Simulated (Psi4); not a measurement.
# CAM-B3LYP/def2-SVPD run of HNO3 (SMILES O=[N+]([O-])O)

What is the vertical ionisation energy of HNO3 at CAM-B3LYP/def2-SVPD? 

Program for the calculation: Psi4 1.11.

### 1 The structure to begin with

HNO3: 5 atoms, total charge 0, spin state singlet. SMILES: `O=[N+]([O-])O`. Geometry: relaxed at PBE0-D4/def2-TZVP. This is one conformer, not always the lowest.

Bond lengths: O1–N2 1.186 Å, N2–O3 1.201 Å, N2–O4 1.385 Å, O4–H5 0.970 Å. Angles: O1–N2–O3 130.2°, O1–N2–O4 114.2°, O3–N2–O4 115.7°, N2–O4–H5 103.1°.

### 2 Energy and gradient at CAM-B3LYP/def2-SVPD

Input file hno3_ase.py:

```python
import numpy as np
from ase.calculators.psi4 import Psi4
from ase import Atoms

a = Atoms(['O', 'N', 'O', 'O', 'H'], positions=[
    [1.317870, -0.315800, 0.746500],
    [0.253090, -0.279730, 0.226190],
    [-0.596440, -1.123960, 0.141450],
    [-0.044080, 0.932950, -0.373960],
    [-0.930440, 0.786540, -0.740170],
])
calc = Psi4(atoms=a, method='cam-b3lyp', basis='def2-SVPD', memory='2200MB', num_threads=1, charge=0, multiplicity=1, label='hno3')
calc.psi4.set_options({'puream': True, 'e_convergence': 1e-09, 'd_convergence': 1e-08, 'scf_type': 'pk', 'dft_radial_points': 99, 'dft_spherical_points': 590})
a.calc = calc

forces = a.get_forces()
print(f'energy: {a.get_potential_energy():.6f} eV')
print('forces / eV A^-1')
print(np.round(forces, 5))
```

The run is started by

```
$ python hno3_ase.py
```

hno3.dat:

```text
[...]
  Running in c1 symmetry.
[...]
  Nuclear repulsion =  127.635963317852969
[...]
  Multiplicity = 1
[...]
  Nalpha       = 16
  Nbeta        = 16
[...]
    Number of basis functions: 97
[...]
   @RKS iter   1:  -280.34553749050730    8.15259e-02   8.99791e-03 DIIS/ADIIS
[...]
   @RKS iter  12:  -280.60720571251136   -2.78533e-12   3.75747e-09 DIIS
[...]
    Orbital Energies [Eh]
    ---------------------
    Doubly Occupied:
       1A    -19.330918     2A    -19.297596     3A    -19.296370
       4A    -14.738402     5A     -1.405202     6A     -1.214437
       7A     -1.182737     8A     -0.798082     9A     -0.693669
      10A     -0.681870    11A     -0.644679    12A     -0.574376
      13A     -0.468068    14A     -0.450059    15A     -0.431045
      16A     -0.413989
[...]
  @RKS Final Energy:  -280.60720571251136
   => Energetics <=
    Nuclear Repulsion Energy =            127.6359633178529691
    One-Electron Energy =                -636.5691342034915579
    Two-Electron Energy =                 252.6037851329724049
    DFT Exchange-Correlation Energy =     -24.2778199598452140
    Empirical Dispersion Energy =           0.0000000000000000
    VV10 Nonlocal Energy =                  0.0000000000000000
    Total Energy =                       -280.6072057125113588
[...]
 Multipole Moments:
 ------------------------------------------------------------------------------------
     Multipole            Electronic (a.u.)      Nuclear  (a.u.)        Total (a.u.)
 ------------------------------------------------------------------------------------
 L = 1.  Multiply by 2.5417464519 to convert [e a0] to [Debye]
 Dipole X            :          0.3914226           -1.0722097           -0.6807871
 Dipole Y            :         -0.4551353            0.9049172            0.4497819
 Dipole Z            :          0.3583603           -0.8523968           -0.4940365
 Magnitude           :                                                    0.9538589
[...]
  -Total Gradient:
     Atom            X                  Y                   Z
    ------   -----------------  -----------------  -----------------
       1       -0.004984885744     0.002011309643    -0.003122225820
       2       -0.000201017770    -0.006850971499     0.002470666203
       3        0.002752309252     0.003433049368     0.000019247908
       4       -0.000193627929     0.003242026151    -0.001313900138
       5        0.002632138965    -0.001830131783     0.001946558094
[...]
```

Standard output:

```text
energy: -7635.710996 eV
forces / eV A^-1
[[ 0.25633 -0.10343  0.16055]
 [ 0.01034  0.35229 -0.12705]
 [-0.14153 -0.17653 -0.00099]
 [ 0.00996 -0.16671  0.06756]
 [-0.13535  0.09411 -0.1001 ]]
```

Wall time 33 s (1 thread of Intel Xeon Platinum 8259CL at 2.50GHz (Skylake/Cascade Lake), shared host); peak memory 1.2 GiB.

### 3 The doublet cation, same level

Input file calc.in:

```
memory 2.2 GB

molecule {
  1 2
  O
  N 1 R2
  O 2 R3 1 A3
  O 2 R4 1 A4 3 D4
  H 4 R5 2 A5 1 D5

  R2 = 1.185656
  R3 = 1.200669
  A3 = 130.1653
  R4 = 1.38531
  A4 = 114.16663
  D4 = 179.9927
  R5 = 0.970144
  A5 = 103.14483
  D5 = -179.99118
  units angstrom
  symmetry c1
}

set {
  reference            uks
  puream               true
  e_convergence        1e-09
  d_convergence        1e-08
  scf_type             pk
  dft_radial_points    99
  dft_spherical_points 590
  maxiter              100
}

result, w = gradient('cam-b3lyp/def2-SVPD', return_wfn=True)
oeprop(w, 'MAYER_INDICES', 'MULLIKEN_CHARGES', 'WIBERG_LOWDIN_INDICES', title='CAM-B3LYP')
```

The run is started by

```
$ psi4 -n 1 calc.in calc.out
```

calc.out (excerpt; [...] marks lines left out):

```text
[...]
  Running in c1 symmetry.
[...]
  Nuclear repulsion =  127.635955948756916
[...]
  Multiplicity = 2
[...]
  Nalpha       = 16
  Nbeta        = 15
[...]
    Number of basis functions: 97
[...]
   @UKS iter   1:  -279.92760085350471    4.99462e-01   7.67038e-03 DIIS/ADIIS
[...]
   @UKS iter  23:  -280.13751982479567   -4.94538e-11   2.83767e-09 DIIS
[...]
   @S^2 Observed:                7.601187324E-01
[...]
  @UKS Final Energy:  -280.13751982479567
   => Energetics <=
    Nuclear Repulsion Energy =            127.6359559487569157
    One-Electron Energy =                -625.9989512125082456
    Two-Electron Energy =                 242.2282788492199188
    DFT Exchange-Correlation Energy =     -24.0028034102642920
    Empirical Dispersion Energy =           0.0000000000000000
    VV10 Nonlocal Energy =                  0.0000000000000000
    Total Energy =                       -280.1375198247956746
[...]
 Multipole Moments:
 ------------------------------------------------------------------------------------
     Multipole            Electronic (a.u.)      Nuclear  (a.u.)        Total (a.u.)
 ------------------------------------------------------------------------------------
 L = 1.  Multiply by 2.5417464519 to convert [e a0] to [Debye]
 Dipole X            :         -0.0001370            0.0002228            0.0000858
 Dipole Y            :         -0.8432898            0.9128254            0.0695356
 Dipole Z            :         -0.3899205            1.3644923            0.9745718
 Magnitude           :                                                    0.9770494
[...]
  -Total Gradient:
     Atom            X                  Y                   Z
    ------   -----------------  -----------------  -----------------
       1        0.000008788989     0.034004623503    -0.011607377884
       2       -0.000025543861    -0.121423882237     0.018066138576
       3        0.000007821188     0.047507292637    -0.005129622102
       4        0.000013092042     0.052047434657     0.023142431581
       5       -0.000004153580    -0.012130096633    -0.024475958621
[...]
  Mulliken Charges: (a.u.)
   Center  Symbol    Alpha    Beta     Spin     Total
       1     O     4.13837  3.81391  0.32446  0.04772
       2     N     3.15131  3.27780 -0.12649  0.57090
       3     O     4.31636  3.56458  0.75177  0.11906
       4     O     4.05078  4.00274  0.04804 -0.05352
[...]
```

Wall time 66 s (1 thread of Intel Xeon Platinum 8259CL at 2.50GHz (Skylake/Cascade Lake), shared host); peak memory 1.2 GiB.

### 4 What came out

At CAM-B3LYP/def2-SVPD:

| quantity | value |
| --- | --- |
| singlet HNO3: total energy | -280.60721 Eh |
| singlet HNO3: dipole moment | 2.42 D |
| singlet HNO3: HOMO energy | -11.27 eV |
| singlet HNO3: LUMO energy | -1.10 eV |
| singlet HNO3: HOMO–LUMO gap | 10.16 eV |
| singlet HNO3: largest force on an atom | 0.375 eV/Å |
| doublet cation: total energy | -280.13752 Eh |
| doublet cation: HOMO energy (highest over α and β) | -19.90 eV |
| doublet cation: LUMO energy (lowest over α and β) | -14.30 eV |
| doublet cation: ⟨S²⟩ | 0.760 |
| doublet cation: largest force on an atom | 6.313 eV/Å |
| vertical ionisation energy (to the doublet cation) | 12.781 eV |

In words: Removing an electron at fixed nuclei costs 12.78 eV (295 kcal/mol). The largest force (singlet HNO3) is 0.37 eV/Å: the shape isn't a stationary point for this species at this level. The negative HOMO energy of the first species, 11.27 eV, lies 1.52 eV below that difference.
